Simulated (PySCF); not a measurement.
These are B3LYP-D3(BJ)/def2-TZVP (PySCF) values and carry that method's errors. Isolated molecules, 0 K electronic values unless said otherwise. B3LYP has the VWN-RPA correlation part, as in Gaussian. 

Reference species (SMILES): `[C@H]12[C@@H](C2)C1` (neutral, multiplicity 1).

```yaml
HOMO–LUMO gap: 8.24 eV
HOMO: -6.79 eV
```

Changed species: `C(#CC)C`.

**Question.** Give the shifts of the HOMO–LUMO gap and HOMO.

**Answer.** the HOMO–LUMO gap drops by 0.27 eV, to 7.97 eV; the HOMO decreases by 0.12 eV, to -6.91 eV.
